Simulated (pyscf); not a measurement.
## Routes from HO–Nb(F)(F)(F)–F (SMILES [OH][Nb]([F])([F])([F])[F]) + HF (SMILES F)

Candidate steps break at most two bonds and form at most two. Each was searched with GFN2-xTB (tblite) first. Structures and frequencies: ωB97X-D3(BJ)/def2-SVP in PySCF. Energies: ωB97M-D3(BJ)/def2-TZVP, kcal/mol, from the separated reactants, singlet surface; ΔG‡ with ideal gas, 1 atm, RRHO with modes under 100 cm⁻¹ raised to 100, one conformer, R ln 2 for chiral ones without a mode under 150 cm⁻¹.

```
products                               type   ΔE‡    ΔE  ΔG‡ 298 K  ΔG‡ 900 K  ν‡ (cm⁻¹)
---------------------  --------------------  ----  ----  ---------  ---------  ---------
H₂O + F–Nb(F)(F)(F)–F  four-centre exchange  -4.7  -7.5        5.2       27.1       543i
HO–Nb(F)(F)(F)–F + HF  four-centre exchange  -2.3   0.0          –          –       492i
```

A dash marks a saddle lower in electronic energy than its separated products, for which no ΔG‡ is given; whether the saddle or the products' escape limits the rate then depends on entropy too. Row 1: On the reactant side the descent ends in an adduct with a F–Nb contact, 8.3 kcal/mol under the separated species and 2.7 kcal/mol under the saddle at ωB97X-D3(BJ)/def2-TZVP. On the product side the descent ends in an adduct with a Nb–O contact, 22.7 kcal/mol under the separated species and 24.3 kcal/mol under the saddle at ωB97X-D3(BJ)/def2-TZVP. Row 2: On the reactant side the descent ends in an adduct with a F–Nb contact, 11.2 kcal/mol under the separated species and 8.3 kcal/mol under the saddle at ωB97X-D3(BJ)/def2-TZVP. On the product side the descent ends in an adduct with a F–Nb contact, 10.3 kcal/mol under the separated species and 7.3 kcal/mol under the saddle at ωB97X-D3(BJ)/def2-TZVP. 

Plain bond fissions and candidates not yet searched are not listed, and one of them may be faster. Each barrier is that of the saddle found; lower ones may exist. Elements past Kr carry the def2 core potentials, without spin-orbit coupling.
